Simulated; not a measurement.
## Cost against result

The pair of H$_{2}$S (SMILES S, atoms 1–3) and CO$_{2}$ (SMILES O=C=O, atoms 4–6), both closed shells, in one local arrangement (a lower one may exist), relaxed at PBE0-D4/def2-TZVP:

```csv
atom,x (Å),y (Å),z (Å)
S1,0.4414,-0.5543,-1.5437
H2,0.6661,0.7223,-1.8894
H3,-0.8534,-0.4822,-1.8869
O4,-0.9972,-0.6063,1.7734
C5,-0.0829,0.1025,1.7655
O6,0.8260,0.8181,1.7810
```

Interaction energies are counterpoise-corrected; the time is that of the whole pair.

Computed with an electronic-structure code (basis: as named in each row); correlated methods freeze the cores. B3LYP uses VWN-RPA correlation. Extrapolation: Hartree–Fock as exp(−7.88 √X), correlation as X^−2.97.

Times are rough, for one single point on 4 threads of a shared host (Intel Xeon Platinum 8488C).

The estimate by CCSD(T) at an estimated basis limit (MP2 extrapolated from triple and quadruple zeta, plus CCSD(T) − MP2 in triple zeta) is -1.65 kcal/mol.

| method | basis | time (s) | interaction energy (kcal/mol) | method less estimate |
| --- | --- | --- | --- | --- |
| HF | STO-3G | under 1 | -0.24 | 1.41 |
| PBE-D4 | STO-3G | under 1 | -1.36 | 0.29 |
| SPW92 | def2-SVP | under 1 | -2.56 | -0.91 |
| PBE-D4 | def2-SVP | under 1 | -1.91 | -0.26 |
| B3LYP-D4 | 6-31G | under 1 | -2.18 | -0.53 |
| PBE0-D4 | def2-SVP | under 1 | -1.95 | -0.30 |
| CCSD(T) | def2-SVP | under 1 | -0.72 | 0.93 |
| PBE-D4 | def2-TZVPPD | 1 | -1.97 | -0.31 |
| revPBE-D4 | def2-TZVPPD | 1 | -1.73 | -0.07 |
| BLYP-D4 | def2-TZVPPD | 1 | -1.76 | -0.11 |
| wB97M-V | def2-SVP | 1 | -1.86 | -0.21 |
| B3LYP-D4 | def2-TZVPPD | 1 | -1.86 | -0.20 |
| r2SCAN-D4 | def2-TZVPPD | 2 | -1.77 | -0.12 |
| PBE0-D4 | def2-TZVPPD | 2 | -1.87 | -0.22 |
| HSE06-D4 | def2-TZVPPD | 2 | -1.86 | -0.21 |
| B2PLYP | def2-TZVPPD | 3 | -0.90 | 0.75 |
| B97M-V | def2-TZVPPD | 3 | -1.71 | -0.06 |
| wB97X-V | def2-TZVPPD | 3 | -1.75 | -0.09 |
| wB97M-V | def2-TZVPPD | 3 | -1.76 | -0.10 |
| MP2 | def2-QZVPPD | 7 | -1.63 | 0.02 |
| CCSD(T) | def2-TZVPPD | 27 | -1.37 | 0.29 |

T1 diagnostic: at most 0.019.
